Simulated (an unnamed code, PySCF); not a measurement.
Cohesive energy (eV/atom) of 25 elemental solids other than molecular ones, computed with HSE06 in the unnamed code (plane waves, PAW) and with PBE0 (unnamed code, PySCF; the runs differ in potentials, basis or settings). The set holds measured phases with no doubt noted on the run or the magnetic state but for the caveats below. 24 more of the class have both values but aren't in it, for one of these reasons: built or high-temperature cells, doubts on the run or the magnetic state, unlike cells, values of zero, layered or molecular crystals. Solids without a value at one level (not run, failed, or a magnetic order lost), or held back for tests, aren't counted.

All rows, in order of the shift (worked out from unrounded values):

```
solid                       HSE06  PBE0  shift (eV/atom)
--------------------------  -----  ----  ---------------
diamond-structure Si         4.58  4.51            -0.07
fcc Pb                       2.79  2.74            -0.05
bcc Ba                       1.77  1.73            -0.04
body-centred tetragonal In   2.32  2.28            -0.04
hcp Tl                       1.97  1.94            -0.04
bcc Cs                       0.69  0.66            -0.03
fcc Al                       3.42  3.40            -0.03
fcc Sr                       1.57  1.54            -0.03
α-phase Ga                   2.64  2.62            -0.02
fcc Ca                       1.81  1.79            -0.02
bcc Rb                       0.75  0.72            -0.02
bcc K                        0.84  0.82            -0.02
hcp Lu                       4.00  3.98            -0.02
bcc Li                       1.55  1.54            -0.02
bcc Na                       1.04  1.03            -0.02
hcp Mg                       1.52  1.51            -0.01
fcc Au                       2.92  2.91            -0.01
hcp Zn                       1.18  1.17            -0.01
diamond                      7.64  7.63            -0.01
grey tin (α-Sn)              3.16  3.15            -0.01
diamond-structure Ge         3.72  3.72            -0.01
hcp Cd                       0.87  0.87            -0.01
fcc Ag                       2.38  2.38             0.00
fcc Cu                       3.08  3.08             0.00
hcp Be                       3.70  3.70             0.00
```

The shift from HSE06 to PBE0 has a median of -0.02 eV/atom, and eight in ten lie between -0.04 eV/atom and -0.01 eV/atom; PBE0 is the larger in 1 of 25. Each level is at its own cell, so the shift holds the change of volume too. Where the PBE0 value is from PySCF, the shift also holds the difference in code, potentials and basis, which can be as large as the shifts themselves. The -0.07 eV/atom of Si stands apart from the -0.01 eV/atom of diamond, Ge and grey tin, and shouldn't be read as an effect of the functional alone.

The unnamed code's runs of these crystals have no spin polarisation.

Spin–orbit coupling is left out, also for the solids with elements from indium on (body-centred tetragonal In, bcc Ba, grey tin (α-Sn), hcp Tl, bcc Cs, fcc Pb, hcp Lu, fcc Au); its size isn't shown.

Free atoms are spin-polarised, in the lowest state found; at levels without +SOC their spin–orbit coupling is left out. The solid named is at each level's own relaxed cell; a reference phase can be a single point on another level's cell. The unnamed code's density-functional and Hartree–Fock values are scalar-relativistic unless marked +SOC, with PAW data made under PBE.
